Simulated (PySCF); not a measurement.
**Frontier orbitals and the lowest excitations**

Species: C₂H₂F₂OS.
Structure used (PBE0-D3(BJ)/def2-SVP), in Å, numbered top down from 1:
```xyz
8
C2H2F2OS angstrom
F     -1.9991   -0.8476   -0.2406
C     -1.0218    0.0036    0.0404
F     -1.3191    1.1901   -0.4832
O      0.1149   -0.5017   -0.5853
C      1.3265   -0.1417   -0.1560
S      1.7056    0.8761    1.0408
H     -0.8711    0.0992    1.1274
H      2.0750   -0.6693   -0.7652
```

Theory: PySCF 2.14.0, density-fitted response routines, TDDFT PBE0/def2-SVPD, vertical, gas phase, core orbitals frozen in the response.

Kohn–Sham orbitals with the atoms that hold most of them (Löwdin shares over 4%, at most four atoms; ? is withheld):

```tsv
orbital	ε (eV)	atoms
HOMO-3	-11.78	F3 22%, F1 19%, S6 16%, C2 12%
HOMO-2	-10.73	O4 31%, S6 26%, C5 11%, C2 9%
HOMO-1	-8.70	S6 53%, C5 24%, O4 18%
HOMO	-7.46	?
LUMO	?	?
LUMO+1	0.64	S6 44%, C5 15%, H8 14%, O4 12%
LUMO+2	0.81	S6 47%, H7 13%, C2 12%, O4 7%
```

(1) Give the leading atoms of the LUMO.

(2) Which atoms hold the HOMO, and with what shares?

(3) What is the LUMO energy, and the HOMO–LUMO gap?

Answers

(1) C5 (bonded to O, S and H) 41%; S6 (bonded to C) 39%; O4 (bonded to 2 C) 14%.

(2) S6 (bonded to C) 74%; C5 (bonded to O, S and H) 14%.

(3) ε(LUMO) = -2.33 eV; the gap is 5.12 eV (0.1883 hartree).

Q: The HOMO–LUMO gap is 5.12 eV. Where does the response calculation put the lowest singlet, and from which orbitals?

A: S1 is at 3.28 eV (f = 0.0001), 1.84 eV below the gap, made of HOMO→LUMO (100%). 

Q: One configuration dominates each of S1, S2, S3 and S4. Which, and how do the shares of the two leading atoms of either orbital change from the occupied to the empty one?

A: 
- S1 (3.28 eV, f 0.0001), HOMO→LUMO (100%): S6 74% → 39%, C5 14% → 41%; low, almost dark, from the terminal sulfur into the C=S bond, the pattern of n→π*
- S2 (5.89 eV, f 0.164), HOMO-1→LUMO (92%): S6 53% → 39%, C5 24% → 41%
- S3 (6.64 eV, f 0.0009), HOMO-2→LUMO (96%): O4 31% → 14%, S6 26% → 39%, C5 11% → 41%
- S4 (6.89 eV, f 0.096), HOMO→LUMO+1 (94%): S6 74% → 44%, C5 14% → 15%

Löwdin shares depend on the basis, the more so with diffuse functions.

One conformer stands for the species.

Run time: the TDDFT PBE0/def2-SVPD run behind this (8 atoms in its input) took 33 s of wall time on one thread (processor not recorded).
